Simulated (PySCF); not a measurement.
Compound: C₄H₁₁N.
SMILES with atom numbers: `[CH3:1][CH2:2][CH2:3][NH:4][CH3:5]` (hydrogens: H6, H7, H8 on C1; H9, H10 on C2; H11, H12 on C3; H13 on N4; H14, H15, H16 on C5)

The same species was optimised twice, with GFN2-xTB and with PBE0-D3(BJ)/def2-SVP (PySCF), and the same property calculations (PySCF, gas phase) were run on both structures.

```
     coordinate  GFN2-xTB  PBE0-D3(BJ)/def2-SVP  change
      C1–H7 (Å)     1.088                 1.102  +0.014
      C1–H8 (Å)     1.088                 1.102  +0.014
      C1–H6 (Å)     1.087                 1.100  +0.013
      C2–H9 (Å)     1.093                 1.106  +0.013
     C5–H14 (Å)     1.091                 1.103  +0.012
     C5–H16 (Å)     1.089                 1.101  +0.012
     C2–H10 (Å)     1.091                 1.103  +0.012
     C5–H15 (Å)     1.102                 1.113  +0.011
     C3–H12 (Å)     1.095                 1.106  +0.011
     C3–H11 (Å)     1.106                 1.117  +0.011
      C3–N4 (Å)     1.451                 1.442  -0.009
      N4–C5 (Å)     1.447                 1.439  -0.008
      C2–C3 (Å)     1.525                 1.520  -0.005
      C1–C2 (Å)     1.523                 1.519  -0.004
     N4–H13 (Å)     1.017                 1.017   0.000
 H11–C3–H12 (°)     107.5                 105.3    -2.2
  H9–C2–H10 (°)     107.7                 106.0    -1.7
 H14–C5–H16 (°)     108.6                 107.1    -1.5
   C1–C2–C3 (°)     111.8                 113.3    +1.5
   C3–N4–C5 (°)     113.0                 114.4    +1.4
 H14–C5–H15 (°)     108.1                 106.8    -1.3
  N4–C5–H14 (°)     108.6                 109.9    +1.3
  N4–C5–H15 (°)     113.5                 114.7    +1.2
C1–C2–C3–N4 (°)      -174                  -177      -3
C2–C3–N4–C5 (°)      -178                   180      -2
```

Rotational constants: A = 18752, B = 2066, C = 1960 MHz (GFN2-xTB) against A = 18966, B = 2047, C = 1945 MHz (PBE0-D3(BJ)/def2-SVP). Atoms that the bonding makes alike are paired by their places after alignment.

On the GFN2-xTB structure: HOMO (eV) -6.28 [PBE0/pcSseg-1]; LUMO (eV) 1.57 [PBE0/pcSseg-1]; dipole (D) 0.96 [PBE0/pcSseg-1]; GIAO shielding of C1 (ppm) 172.7 [PBE0/pcSseg-1]; GIAO shielding of C2 (ppm) 158.1 [PBE0/pcSseg-1]; GIAO shielding of C3 (ppm) 126.4 [PBE0/pcSseg-1]; GIAO shielding of N4 (ppm) 217.2 [PBE0/pcSseg-1]; GIAO shielding of C5 (ppm) 146.5 [PBE0/pcSseg-1].

Task: What do these properties become on the PBE0-D3(BJ)/def2-SVP structure?

Result: 
```csv
property,level,on GFN2-xTB,on PBE0-D3(BJ)/def2-SVP,change
HOMO (eV),PBE0/pcSseg-1,-6.28,-6.25,+0.03
LUMO (eV),PBE0/pcSseg-1,1.57,1.56,-0.01
dipole (D),PBE0/pcSseg-1,0.96,0.88,-0.08
"energy, GFN2-xTB geometry as zero (kcal/mol)",PBE0/pcSseg-1,0.0,-0.4,-0.4
GIAO shielding of C1 (ppm),PBE0/pcSseg-1,172.7,170.8,-1.9
GIAO shielding of C2 (ppm),PBE0/pcSseg-1,158.1,156.9,-1.2
GIAO shielding of C3 (ppm),PBE0/pcSseg-1,126.4,126.9,+0.5
GIAO shielding of N4 (ppm),PBE0/pcSseg-1,217.2,219.3,+2.1
GIAO shielding of C5 (ppm),PBE0/pcSseg-1,146.5,145.9,-0.6
```

The heavy atoms differ by 0.022 Å rms after alignment (one structure mirrored). Among all bonds C1–H6, C1–H7, C1–H8 and C2–H9 change most and about equally (+0.013 to +0.014 Å). Changes are differences of the printed values. Neither structure is proved a minimum here.

Conformer computed: `[CH3:1][CH2:2][CH2:3][NH:4][CH3:5]`: C1–C2–C3–N4 -177°, C2–C3–N4–C5 180°.

Wall time of the runs with 16 atoms in the input: PBE0/pcSseg-1 NMR shielding (2 runs), 9 to 20 s each; PBE0-D3(BJ)/def2-SVP geometry optimisation, 62 s. They ran on one thread (processor not recorded). The times give a sense of scale, and aren't a controlled comparison.
